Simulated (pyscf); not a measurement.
Single points on ωB97X-D3(BJ)/def2-SVP structures (PySCF, gas phase).

Task: For H₂As–AsH₂ (SMILES [AsH2][AsH2]) + AsH₃ (SMILES [AsH3]) → H₂As–AsH–AsH₂ (SMILES [AsH2][AsH][AsH2]) + H₂ (SMILES [H][H]), a four-centre exchange (singlet surface; As–H, As–H broken, As–As, H–H formed), PBE/def2-TZVP gives ΔE‡ = 49.7 kcal/mol and ΔE = -3.8 kcal/mol (zero: the separated reactants). In which direction and how far do r²SCAN/def2-TZVP, PBE0-D3(BJ)/def2-TZVP, ωB97M-D3(BJ)/def2-TZVP move these?

Result: r²SCAN: ΔE‡ = 54.5 kcal/mol, ΔE = -4.0 kcal/mol; PBE0-D3(BJ): ΔE‡ = 54.2 kcal/mol, ΔE = -4.5 kcal/mol; ωB97M-D3(BJ): ΔE‡ = 62.4 kcal/mol, ΔE = -1.9 kcal/mol. PBE's barrier lies under all of them, by 4.5 to 12.7 kcal/mol. Its reaction energy lies among theirs. Low barriers are usual for a GGA, whose delocalisation error favours stretched bonds. From the product side, AsH₂• + •HAs–AsH₂ + H₂ lies, by one bond made or cut, 16.0 kcal/mol under this saddle at ωB97M-D3(BJ)/def2-TZVP. The same reactants have a lower exit, to AsH₂• + AsH₂• + AsH₃ (no saddle counted: cutting one bond costs +49.8 kcal/mol at ωB97M-D3(BJ)/def2-TZVP, against +62.4 kcal/mol here). This is the saddle that the search found; another between the same sides may lie lower. Elements up to Kr have no core potential and no relativistic terms here.
